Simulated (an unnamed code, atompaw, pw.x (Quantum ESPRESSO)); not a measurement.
# What a changed setting does to a pw.x run (bcc Re)

Potential: PAW, atompaw 4.2.0.5, PBEsol; core [Kr] 4d10 4f14, reference 5s2 5p6 5d5 6s2 6p0; waves: 5s (bound): rc 1.95 bohr; 6s (bound): rc 2.10 bohr; 5p (bound): rc 1.90 bohr; 6p (bound, empty): rc 2.10 bohr; 5d (bound): rc 2.10 bohr; 5d channel at 1.85 Ry: rc 1.95 bohr; local part: ultrasoft scheme with l = 3 at 1 Ry, radius 1.72 bohr; core correction: smooth core density matched at 1.35 bohr; augmentation: besselshape compensation charge, radius 1.95 bohr; PAW radius 2.10 bohr; waves and projectors: custom polynom vanderbiltortho.

The reference run (k-mesh 15³, cutoffs 55/550 Ry, Fermi–Dirac 0.01 Ry, mixing_beta 0.4, conv_thr 1e-9, no spin) gives -0.78 GPa at 14.678 Å³/atom, where all-electron LAPW gives 0.85 GPa. This run, with its own iteration cap, changes occupations to fixed, a wrong or extreme entry chosen on purpose.

```
&control
  calculation='scf', prefix='x', pseudo_dir='./', outdir='./tmp', tstress=.true., disk_io='none'
/
&system
  ibrav=0, nat=1, ntyp=1, ecutwfc=55, ecutrho=550, nbnd=15,
  occupations='fixed'
/
&electrons
  conv_thr=1e-09, mixing_beta=0.4, electron_maxstep=70
/
ATOMIC_SPECIES
Re 1.0 Re.UPF
CELL_PARAMETERS angstrom
  -1.54241875 1.54241875 1.54241875
  1.54241875 -1.54241875 1.54241875
  1.54241875 1.54241875 -1.54241875
ATOMIC_POSITIONS crystal
Re 0.0000 0.0000 0.0000
K_POINTS automatic
15 15 15 0 0 0
```

```bash
pw.x < Re.scf.in > Re.scf.out
```

Task: How does the run end?

Result: It stops with "electrons: charge is wrong: smearing is needed".

```
Message from routine setup:
     the system is metallic, specify occupations
     Message from routine setup:
     using ibrav=0 with symmetry is DISCOURAGED, use correct ibrav instead
     lattice parameter (alat)  =       5.0485  a.u.
     unit-cell volume          =      99.0521 (a.u.)^3
     number of electrons       =        15.00
     number of Kohn-Sham states=           15
     kinetic-energy cutoff     =      55.0000  Ry
     charge density cutoff     =     550.0000  Ry
     scf convergence threshold =      1.0E-09
     Exchange-correlation= SLA PW PSX PSC
     number of k points=   120
     iteration #  1     ecut=    55.00 Ry     beta= 0.40
     Error in routine electrons (1):
     charge is wrong: smearing is needed
```

The run took about 5 s on one core of a shared host (Intel(R) Xeon(R) Platinum 8488C, 192 threads, 744 GiB, load 58).

Quantum ESPRESSO was version 7.5.
